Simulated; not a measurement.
# C2H5NO: rigid torsion scan, by script

Wanted for C2H5NO: a rigid torsion scan. SMILES: N=CCO.

Program: an electronic-structure code through its Python package. Level of theory: B3LYP+D3(BJ)/cc-pVDZ. These are calculated values, not measurements.

### Step 1. The structure

Bond lengths: N1–C2 1.266 Å, C2–C3 1.485 Å, C3–O4 1.440 Å, N1–H5 1.091 Å, C2–H6 1.112 Å, C3–H7 1.146 Å, C3–H8 1.068 Å, O4–H9 0.993 Å. Angles: N1–C2–C3 117.4°, N1–C2–H6 124.3°, C3–C2–H6 118.4°, C2–N1–H5 108.1°, C2–C3–O4 114.1°, C2–C3–H7 110.0°, C2–C3–H8 112.3°, O4–C3–H7 104.2°, O4–C3–H8 110.3°, H7–C3–H8 105.2°, C3–O4–H9 98.0°.

No structure file is read: the coordinates are typed or built in the script.

### Step 2. The code

torsion.py

```python
"""Rigid torsion scan of C2H5NO."""

import dft as az
from ase import Atoms

atoms = Atoms(["N", "C", "C", "O", "H", "H", "H", "H", "H"], positions=[
    [-0.8734, 0.4621, -1.0511],
    [-0.4931, 0.5059, 0.156],
    [0.5975, -0.4172, 0.5619],
    [1.141, -1.197, -0.5198],
    [-1.6765, 1.1889, -1.1808],
    [-0.9161, 1.1929, 0.9214],
    [1.4918, 0.1813, 0.9546],
    [0.3091, -1.0536, 1.3694],
    [0.5083, -0.9098, -1.2288],
])

# relax first, so that the scan starts from a minimum
first = (
    az.Crystal.molecule_from_ase(atoms).calculation()
    .basis(gaussian="cc-pVDZ")
    .functional("B3LYP", dispersion="d3bj")
    .relax(force_tolerance=0.02, max_steps=80)  # relax until the tolerances are met
)
atoms.positions = first.run(threads=1, pin="off").report["positions_ang"]

start = atoms.get_dihedral(1, 2, 3, 8)
energies = {}
for turn in range(0, 360, 40):
    turned = atoms.copy()
    turned.set_dihedral(1, 2, 3, 8, start + turn, indices=[3, 8])
    calc = (
        az.Crystal.molecule_from_ase(turned).calculation()
        .basis(gaussian="cc-pVDZ")  # the orbital basis, by name
        .functional("B3LYP", dispersion="d3bj")
    )
    energies[round((start + turn) % 360)] = calc.run(threads=1, pin="off").report["free_energy_ev"]
floor = min(energies.values())
print("dihedral C1-C2-O3-H8 (deg)   E - E(min) (eV)")
for angle, e in sorted(energies.items()):
    print(f"{angle:8d} {(e - floor):14.3f}  " + "#" * int(30 * (e - floor) / max(max(energies.values()) - floor, 1e-9)))
```

### Step 3. The input behind the calls

The engine receives this input (first run):

```yaml
crystal:
  periodic: [false, false, false]
  atoms:
    - { symbol: "N", position_ang: [-0.8734, 0.4621, -1.0511] }
    - { symbol: C, position_ang: [-0.4931, 0.5059, 0.156] }
    - { symbol: C, position_ang: [0.5975, -0.4172, 0.5619] }
    - { symbol: O, position_ang: [1.141, -1.197, -0.5198] }
    - { symbol: H, position_ang: [-1.6765, 1.1889, -1.1808] }
    - { symbol: H, position_ang: [-0.9161, 1.1929, 0.9214] }
    - { symbol: H, position_ang: [1.4918, 0.1813, 0.9546] }
    - { symbol: H, position_ang: [0.3091, -1.0536, 1.3694] }
    - { symbol: H, position_ang: [0.5083, -0.9098, -1.2288] }
basis:
  gaussian:
    orbitals: cc-pVDZ
hamiltonian:
  xc: b3lyp
  dispersion: d3bj
relax:
  f_tol: 0.02
  max_steps: 80
```

### Step 4. The run

The run is started by

```console
> python torsion.py
```

Log:

```text
dihedral C1-C2-O3-H8 (deg)   E - E(min) (eV)
       0          0.000
      40          0.130  #########
      80          0.311  #####################
     120          0.425  ##############################
     160          0.410  ############################
     200          0.410  ############################
     240          0.425  #############################
     280          0.311  #####################
     320          0.130  #########
```

Run time: 30 s. Hardware: 1 thread of Arm Neoverse V2, shared host; peak memory 0.22 GiB.

A comment line of the script is reworded here; the code is as run.

### Step 5. The relaxation of run 0, step by step

The steps of the relaxation:

```
step  E - E(step 1) (eV)  largest force component (eV/Å)
   1              0.0000                          2.9912
   2             -0.2056                          1.0310
   3             -0.2352                          0.3354
   4             -0.2418                          0.2892
   5             -0.2438                          0.0425
   6             -0.2439                          0.0175
```

Step 1 is the start.

Before: Bond lengths: N1–C2 1.266 Å, C2–C3 1.485 Å, C3–O4 1.440 Å, N1–H5 1.091 Å, C2–H6 1.112 Å, C3–H7 1.146 Å, C3–H8 1.068 Å, O4–H9 0.993 Å. Angles: N1–C2–C3 117.4°, N1–C2–H6 124.3°, C3–C2–H6 118.4°, C2–N1–H5 108.1°, C2–C3–O4 114.1°, C2–C3–H7 110.0°, C2–C3–H8 112.3°, O4–C3–H7 104.2°, O4–C3–H8 110.3°, H7–C3–H8 105.2°, C3–O4–H9 98.0°.

After: Bond lengths: N1–C2 1.273 Å, C2–C3 1.505 Å, C3–O4 1.399 Å, N1–H5 1.026 Å, C2–H6 1.106 Å, C3–H7 1.112 Å, C3–H8 1.112 Å, O4–H9 0.979 Å. Angles: N1–C2–C3 117.9°, N1–C2–H6 125.0°, C3–C2–H6 117.1°, C2–N1–H5 112.2°, C2–C3–O4 112.0°, C2–C3–H7 108.0°, C2–C3–H8 108.0°, O4–C3–H7 111.4°, O4–C3–H8 111.4°, H7–C3–H8 105.7°, C3–O4–H9 104.2°.

Run 0 is this relaxation; the runs after it count from 1.

### Step 6. Run by run

One row for each of the 9 runs:

```
run  turn (°)  energy from run 1 (eV)  SCF cycles  CPU time (s)
  1         0                  0.0000          15           1.5
  2        40                  0.1295          15           1.5
  3        80                  0.3112          15           1.6
  4       120                  0.4249          15           1.4
  5       160                  0.4097          15           1.5
  6       200                  0.4097          15           1.5
  7       240                  0.4249          15           1.5
  8       280                  0.3113          15           1.5
  9       320                  0.1300          15           1.6
```

### Step 7. Outcome

| quantity | value |
| --- | --- |
| runs compared | 9 |
| range of energy | 0.425 eV |
| lowest point, turn (°) | 0 |

In words: The lowest point is at 0° and the highest at 120°, 0.425 eV (41.0 kJ/mol) above it, with the rest of the molecule held. Run 0: After 5 moves the largest shift is 0.061 Å. The scan is rigid and the energies are electronic, in a modest basis. With rigid groups the curve can differ much from the relaxed path, the start wasn't checked as a minimum of this torsion, and equivalent turns needn't return to the same energy. b3lyp holds the VWN-RPA fit, as in Gaussian; the form of ORCA and Turbomole is b3lyp5.
